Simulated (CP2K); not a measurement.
# CHClF2 (difluorochloromethane) at PBE0/TZV2P-MOLOPT-PBE0-GTH (core potential)

Aim: the vertical ionisation energy of CHClF2 (difluorochloromethane) at PBE0/TZV2P-MOLOPT-PBE0-GTH (core potential), from 2 runs. 

The results are computed with CP2K 2026.2.

2 further runs of the same task are left out: 1 that didn't finish, 1 set aside as unsound or not needed.

### Step 1. The structure to begin with

CHClF2 has 5 atoms, charge 0, and is taken as a singlet. As SMILES, `FC(F)Cl`. Geometry: relaxed at PBE0-D4/def2-TZVP.

Bond lengths: F1–C2 1.334 Å, C2–F3 1.334 Å, C2–Cl4 1.763 Å, C2–H5 1.090 Å. Angles: F1–C2–F3 108.3°, F1–C2–Cl4 109.7°, F3–C2–Cl4 109.7°, F1–C2–H5 110.0°, F3–C2–H5 110.0°, Cl4–C2–H5 109.0°.

### Step 2. A single-point energy at PBE0/TZV2P-MOLOPT-PBE0-GTH (core potential)

File qs.inp:

```
&GLOBAL
    PROJECT_NAME qs
    RUN_TYPE ENERGY
    PRINT_LEVEL MEDIUM
&END GLOBAL
&FORCE_EVAL
    METHOD QS
    &DFT
        BASIS_SET_FILE_NAME BASIS_MOLOPT_UZH
        BASIS_SET_FILE_NAME BASIS_ADMM_UZH
        POTENTIAL_FILE_NAME POTENTIAL_UZH
        &QS
            METHOD GPW
            EPS_DEFAULT 1.0E-10
        &END QS
        &MGRID
            CUTOFF 400
            REL_CUTOFF 50
            NGRIDS 4
        &END MGRID
        ! no periodic images
        &POISSON
            PERIODIC NONE
            POISSON_SOLVER MULTIPOLE
        &END POISSON
        &SCF
            SCF_GUESS ATOMIC
            EPS_SCF 1.0E-06
            MAX_SCF 80
            ADDED_MOS 3
            &DIAGONALIZATION
                ALGORITHM STANDARD
            &END DIAGONALIZATION
            &MIXING
                METHOD DIRECT_P_MIXING
                ALPHA 0.4
            &END MIXING
        &END SCF
        ! exchange and correlation
        &XC
            &XC_FUNCTIONAL
                &PBE
                    SCALE_X 0.75
                    SCALE_C 1.0
                &END PBE
            &END XC_FUNCTIONAL
            &HF
                FRACTION 0.25
                &SCREENING
                    EPS_SCHWARZ 1.0E-09
                &END SCREENING
                &MEMORY
                    MAX_MEMORY 1050
                &END MEMORY
            &END HF
        &END XC
        &AUXILIARY_DENSITY_MATRIX_METHOD
            ADMM_TYPE ADMMS
            EXCH_CORRECTION_FUNC PBEX
        &END AUXILIARY_DENSITY_MATRIX_METHOD
        ! extra output
        &PRINT
            &MOMENTS
                PERIODIC F
                REFERENCE COM
                MAX_MOMENT 1
            &END MOMENTS
            &MO ON
                ENERGIES T
                OCCUPATION_NUMBERS T
                NDIGITS 6
                &EACH
                    QS_SCF 0
                &END EACH
                ADD_LAST NUMERIC
            &END MO
            &HIRSHFELD OFF
            &END HIRSHFELD
        &END PRINT
    &END DFT
    ! structure
    &SUBSYS
        &CELL
            ABC 9.4 8.8 9
            PERIODIC NONE
        &END CELL
        &COORD
            F      0.038900    -0.568100     1.222300
            C      0.109400     0.023600     0.028300
            F      0.844200    -0.745900    -0.776900
            Cl    -1.511000     0.208900    -0.640800
            H      0.568600     1.007800     0.125800
        &END COORD
        &TOPOLOGY
            &CENTER_COORDINATES
            &END CENTER_COORDINATES
        &END TOPOLOGY
        &KIND F
            BASIS_SET ORB TZV2P-MOLOPT-PBE0-GTH-q7
            BASIS_SET AUX_FIT admm-tzp-q7
            POTENTIAL GTH-PBE0-q7
        &END KIND
        &KIND C
            BASIS_SET ORB TZV2P-MOLOPT-PBE0-GTH-q4
            BASIS_SET AUX_FIT admm-tzp-q4
            POTENTIAL GTH-PBE0-q4
        &END KIND
        &KIND Cl
            BASIS_SET ORB TZV2P-MOLOPT-PBE0-GTH-q7
            BASIS_SET AUX_FIT admm-tzp-q7
            POTENTIAL GTH-PBE0-q7
        &END KIND
        &KIND H
            BASIS_SET ORB TZV2P-MOLOPT-PBE0-GTH-q1
            BASIS_SET AUX_FIT admm-tzp-q1
            POTENTIAL GTH-PBE0-q1
        &END KIND
    &END SUBSYS
&END FORCE_EVAL
```

Run with:

```console
$ OMP_NUM_THREADS=1 cp2k.psmp -i qs.inp -o qs.out
```

The log of the run:

```text
CP2K| version string:                                       CP2K version 2026.2
[...]
 GLOBAL| Method name                                                        CP2K
[...]
 GLOBAL| Run type                                                         ENERGY
[...]
 DFT| Spin restricted Kohn-Sham (RKS) calculation                            RKS
 DFT| Multiplicity                                                             1
[...]
 DFT| Charge                                                                   0
[...]
 FUNCTIONAL| PBE:
 QS| Method:                                                                 GPW
[...]
 QS| Density cutoff [a.u.]:                                                200.0
[...]
 QS| Relative density cutoff [a.u.]:                                        25.0
[...]
                             - Atoms:                                          5
[...]
                             - Spherical basis functions:                    130
[...]
 Number of electrons:                                                         26
[...]
     1 P_Mix/Diag. 0.40E+00    2.8     2.55316940       -67.7598799672 -6.78E+01
[...]
    15 DIIS/Diag.  0.17E-05    1.8     0.00000070       -69.6722625446 -1.50E-11
  *** SCF run converged in    15 steps ***
[...]
  Overlap energy of the core charge distribution:               0.00000036018949
  Self energy of the core charge distribution:               -179.33552821905224
  Core Hamiltonian energy:                                     48.65956639169376
  Hartree energy:                                              75.27343590200779
  Exchange-correlation energy:                                -10.97031449664085
  Hartree-Fock Exchange energy:                                -3.29942248277584
  Total energy:                                               -69.67226254457788
[...]
                     Mulliken Population Analysis
 #  Atom  Element  Kind  Atomic population                           Net charge
       1     F        1          7.184677                             -0.184677
       2     C        2          3.548450                              0.451550
       3     F        1          7.185070                             -0.185070
       4     Cl       3          7.171449                             -0.171449
       5     H        4          0.910354                              0.089646
 # Total charge                             26.000000                 -0.000000
[...]
  Dipole moment [Debye]
    X=  0.4931064E+00 Y=  0.1338266E+01 Z=  0.8094933E-01  Total=      1.4285179
 ENERGY| Total FORCE_EVAL ( QS ) energy [hartree]            -69.672262544577876
[...]
```

Wall time 30 s (1 thread of Arm Neoverse V2, shared host); peak memory 0.8 GiB.

### Step 3. The doublet cation, same level

File job.inp:

```
&GLOBAL
   PROJECT_NAME job
   RUN_TYPE ENERGY
   PRINT_LEVEL MEDIUM
&END GLOBAL

&FORCE_EVAL
   METHOD QS
   &DFT
      BASIS_SET_FILE_NAME BASIS_MOLOPT_UZH
      BASIS_SET_FILE_NAME BASIS_ADMM_UZH
      POTENTIAL_FILE_NAME POTENTIAL_UZH
      CHARGE 1
      MULTIPLICITY 2
      UNRESTRICTED_KOHN_SHAM T
      ! Quickstep
      &QS
         METHOD GPW
         EPS_DEFAULT 1.0E-10
      &END QS
      ! plane-wave cutoff in Ry
      &MGRID
         CUTOFF 400
         REL_CUTOFF 50
         NGRIDS 4
      &END MGRID
      ! cluster boundary conditions
      &POISSON
         PERIODIC NONE
         POISSON_SOLVER MULTIPOLE
      &END POISSON
      ! SCF settings
      &SCF
         SCF_GUESS ATOMIC
         EPS_SCF 1.0E-06
         MAX_SCF 40
         &OT
            MINIMIZER CG
            PRECONDITIONER FULL_SINGLE_INVERSE
         &END OT
         &OUTER_SCF
            EPS_SCF 1.0E-06
            MAX_SCF 10
         &END OUTER_SCF
      &END SCF
      ! functional
      &XC
         &XC_FUNCTIONAL
            &PBE
               SCALE_X 0.75
               SCALE_C 1.0
            &END PBE
         &END XC_FUNCTIONAL
         ! exact exchange
         &HF
            FRACTION 0.25
            &SCREENING
               EPS_SCHWARZ 1.0E-09
            &END SCREENING
            &MEMORY
               MAX_MEMORY 1050
            &END MEMORY
         &END HF
      &END XC
      &AUXILIARY_DENSITY_MATRIX_METHOD
         ADMM_TYPE ADMMS
         EXCH_CORRECTION_FUNC PBEX
      &END AUXILIARY_DENSITY_MATRIX_METHOD
      ! extra output
      &PRINT
         &MOMENTS
            PERIODIC F
            REFERENCE COM
            MAX_MOMENT 1
         &END MOMENTS
         &MO_CUBES
            NLUMO 3
            NHOMO -1
            WRITE_CUBE F
         &END MO_CUBES
         &HIRSHFELD OFF
         &END HIRSHFELD
      &END PRINT
   &END DFT
   &SUBSYS
      ! box in angstrom
      &CELL
         ABC 9.4 8.8 9
         PERIODIC NONE
      &END CELL
      &COORD
         UNIT bohr
         F      0.0735103    -1.0735534     2.3098122
         C      0.2067360     0.0445975     0.0534792
         F      1.5953068    -1.4095467    -1.4681282
         Cl    -2.8553762     0.3947638    -1.2109365
         H      1.0744983     1.9044660     0.2377275
      &END COORD
      &TOPOLOGY
         &CENTER_COORDINATES
         &END CENTER_COORDINATES
      &END TOPOLOGY
      &KIND F
         BASIS_SET ORB TZV2P-MOLOPT-PBE0-GTH-q7
         BASIS_SET AUX_FIT admm-tzp-q7
         POTENTIAL GTH-PBE0-q7
      &END KIND
      &KIND C
         BASIS_SET ORB TZV2P-MOLOPT-PBE0-GTH-q4
         BASIS_SET AUX_FIT admm-tzp-q4
         POTENTIAL GTH-PBE0-q4
      &END KIND
      &KIND Cl
         BASIS_SET ORB TZV2P-MOLOPT-PBE0-GTH-q7
         BASIS_SET AUX_FIT admm-tzp-q7
         POTENTIAL GTH-PBE0-q7
      &END KIND
      &KIND H
         BASIS_SET ORB TZV2P-MOLOPT-PBE0-GTH-q1
         BASIS_SET AUX_FIT admm-tzp-q1
         POTENTIAL GTH-PBE0-q1
      &END KIND
   &END SUBSYS
&END FORCE_EVAL
```

Run with:

```console
$ OMP_NUM_THREADS=1 cp2k.psmp -i job.inp > job.out 2>&1
```

The log of the run:

```text
CP2K| version string:                                       CP2K version 2026.2
[...]
 GLOBAL| Method name                                                        CP2K
[...]
 GLOBAL| Run type                                                         ENERGY
[...]
 DFT| Spin unrestricted (spin-polarized) Kohn-Sham calculation               UKS
 DFT| Multiplicity                                                             2
[...]
 DFT| Charge                                                                   1
[...]
 FUNCTIONAL| PBE:
 QS| Method:                                                                 GPW
[...]
 QS| Density cutoff [a.u.]:                                                200.0
[...]
 QS| Relative density cutoff [a.u.]:                                        25.0
[...]
                             - Atoms:                                          5
[...]
                             - Spherical basis functions:                    130
[...]
 Number of electrons:                                                         13
[...]
     1 OT CG       0.80E-01    5.6     0.05707326       -67.2131669107 -6.72E+01
[...]
    37 OT CG       0.27E+00    4.0     0.00000083       -69.2176816682 -4.75E-10
  *** SCF run converged in    37 steps ***
[...]
  Overlap energy of the core charge distribution:               0.00000036018919
  Self energy of the core charge distribution:               -179.33552821905224
  Core Hamiltonian energy:                                     48.22433162266030
  Hartree energy:                                              75.79936414823024
  Exchange-correlation energy:                                -10.69159521207945
  Hartree-Fock Exchange energy:                                -3.21425436811771
  Total energy:                                               -69.21768166816963
[...]
                     Mulliken Population Analysis
 #  Atom  Element  Kind  Atomic population (alpha,beta) Net charge  Spin moment
       1     F        1         3.557798     3.537378    -0.095176     0.020420
       2     C        2         1.771137     1.765286     0.463577     0.005852
       3     F        1         3.557886     3.537724    -0.095610     0.020163
       4     Cl       3         3.678449     2.788942     0.532608     0.889507
       5     H        4         0.434728     0.370670     0.194601     0.064058
 # Total charge and spin       13.000000    12.000000     1.000000     1.000000
[...]
  Dipole moment [Debye]
    X= -0.2008394E+01 Y=  0.2754460E+01 Z= -0.1053137E+01  Total=      3.5678842
[...]
 HOMO - LUMO gap [eV] :    2.831917
 ENERGY| Total FORCE_EVAL ( QS ) energy [hartree]            -69.217681668169632
[...]
```

Run time: 9.1 min. Hardware: 1 thread of Arm Neoverse V2, shared host; peak memory 1 GiB.

### Step 4. Results

At PBE0/TZV2P-MOLOPT-PBE0-GTH (core potential):

| quantity | value |
| --- | --- |
| singlet CHClF2: total energy | -69.67226 Eh |
| singlet CHClF2: dipole moment | 1.43 D |
| singlet CHClF2: HOMO energy | -9.64 eV |
| singlet CHClF2: LUMO energy | 0.43 eV |
| singlet CHClF2: HOMO–LUMO gap | 10.07 eV |
| doublet cation: total energy | -69.21768 Eh |
| doublet cation: HOMO energy (highest over α and β) | -17.83 eV |
| doublet cation: LUMO energy (lowest over α and β) | -15.00 eV |
| doublet cation: ⟨S²⟩ | 0.756 |
| vertical ionisation energy (to the doublet cation) | 12.370 eV |

The vertical ionisation energy comes to 12.37 eV (285 kcal/mol). −ε(HOMO) before ionisation, 9.64 eV, is 2.73 eV below this ionisation energy.
